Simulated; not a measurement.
Band gap (eV) of solids built of layers or (trigonal Se and Te) of helical chains, at two levels: PBE (plane waves, PAW), and B3LYP (VWN-RPA form) (PAW).

Both levels are run at the measured cell. The atoms are relaxed with PBEsol in ZrSe2, Te, SnSe2 and black phosphorus, and stand at their published positions in the other solids.

```tsv
solid	PBE	B3LYP (VWN-RPA form)
1T (CdI2-type) ZrSe2	0.24	1.32
trigonal Te	0.16	0.92
1T (CdI2-type) CdI2	2.35	?
hexagonal BN	4.24	5.94
1T (CdI2-type) SnSe2	0.53	1.52
trigonal Se	1.02	2.13
2H MoTe2	0.71	1.58
tetradymite Bi2Se3	0.21	1.02
1T (CdI2-type) MgI2	3.49	4.86
black phosphorus	0.00	0.67
```

### Question
Estimate the withheld B3LYP (VWN-RPA form) value from the other rows.

### Answer
One way: carry over the typical difference. The differences B3LYP (VWN-RPA form) − PBE of the other rows, in order: 0.67, 0.76, 0.81, 0.87, 0.99, 1.08, 1.11, 1.37, 1.70; median 0.99. 1T (CdI2-type) CdI2: 2.35 + (0.99) = 3.34 eV; the run gives 3.58 eV. The differences spread from 0.67 to 1.70, so such an estimate is rough.

Over all 10 rows B3LYP (VWN-RPA form) is the larger in 10.

The program's runs of these crystals have no spin polarisation.

Levels without +SOC have no spin–orbit coupling; where heavier elements are present it shifts gaps, mostly down, and can invert bands. A gap of zero means that the bands touch or overlap. Density-functional gaps are differences of (generalised) Kohn–Sham levels. The program's density-functional and Hartree–Fock values are scalar-relativistic unless marked +SOC, with PAW data made under PBE.
